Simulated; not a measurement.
Input for the program: R-PBE0/def2-TZVPPD on Si2H6 (SMILES [SiH3][SiH3]) with ghost functions. Files ending in .json are basis or fitting sets from the Basis Set Exchange.

Input:
```yaml
crystal:
  periodic: [false, false, false]
  atoms:
    - {symbol: Si, position_ang: [0.21859989, -1.18909418, 3.71627744]}
    - {symbol: Si, position_ang: [0.33563435, 1.14520837, 3.87238167]}
    - {symbol: H, position_ang: [0.50689955, -1.81931377, 5.03367030]}
    - {symbol: H, position_ang: [1.21402004, -1.71628638, 2.75256694]}
    - {symbol: H, position_ang: [-1.13482755, -1.63374841, 3.30573274]}
    - {symbol: H, position_ang: [0.66950633, 1.56923855, 5.25950352]}
    - {symbol: H, position_ang: [-0.96166930, 1.77323194, 3.52394506]}
    - {symbol: H, position_ang: [1.38836196, 1.69215493, 2.98283101]}
basis:
  gaussian:
    orbitals: def2-TZVPPD.json
    ghost_atoms:
      - {symbol: N, position_ang: [-0.41246894, 0.18904168, 0.96084620]}
      - {symbol: H, position_ang: [-0.35981099, -0.69423092, 0.46676276]}
      - {symbol: H, position_ang: [-1.36152978, 0.53396089, 0.87454400]}
      - {symbol: H, position_ang: [0.19811306, 0.84359086, 0.48555377]}
hamiltonian:
  xc: {name: PBE0}
scf: {lower_state_search: off}
```

Program output:

```
WARN dft: RAYON_NUM_THREADS=1 ignored (pool sized by the plan → 1); use --threads N
Functional definition: PBE0
these checks for a lower state are left out or cut short: stability, starts, cluster_reference, orbital_swaps, neighbouring_geometries, increment
integrals: 0.24 GiB planned
1331 factors; their error is unknown
mean field: 1.85 GiB planned
mean field evaluation 1: about -15845.7511 eV, gradient 1.1e1 eV
mean field evaluation 2: about -15846.1253 eV, gradient 4.8e0 eV
mean field evaluation 4: about -15846.1880 eV, gradient 2.4e-1 eV
mean field evaluation 8: about -15846.2162 eV, gradient 3.2e-2 eV
mean field -15846.21621649 eV, -582.3377050050 hartree, gradient 7.8e-7 eV, S^2 0.000000; 0 other end points of the search recorded, 0 dependent functions left out
reference -15846.21625247 eV, -582.3377063273 hartree; 17, 17 occupied and 269, 269 virtual orbitals, 1331 factors
Total energy: -15846.21625247 eV, -582.3377063273 hartree
Checks for a lower state left out: stability, starts, cluster_reference, orbital_swaps, neighbouring_geometries, increment
```

The run converged.

Cost: roughly 8 core-seconds.
